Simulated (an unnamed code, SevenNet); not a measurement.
Chalcopyrite ZnSnP2: properties by level of theory

| level (code) | lattice parameter a (Å) | lattice parameter c (Å) |
|---|---|---|
| SevenNet-0 (SevenNet) | 5.715 | 11.415 |
| BLYP (unnamed code) | 5.816 | ? |
| PBE-D4 (unnamed code) | 5.630 | 11.299 |
| r²SCAN+rVV10 (unnamed code) | 5.630 | 11.288 |

Complete the blanks.


- BLYP (unnamed code), lattice parameter c (Å): 11.658

Caveats: the relaxation could not lower the start's symmetry, so the cell can be a saddle point above a distorted one (SevenNet-0, BLYP, PBE-D4, r²SCAN+rVV10). The unnamed code's density-functional and Hartree–Fock values are scalar-relativistic unless marked +SOC, with PAW data made under PBE.

Computed values are for the static lattice.
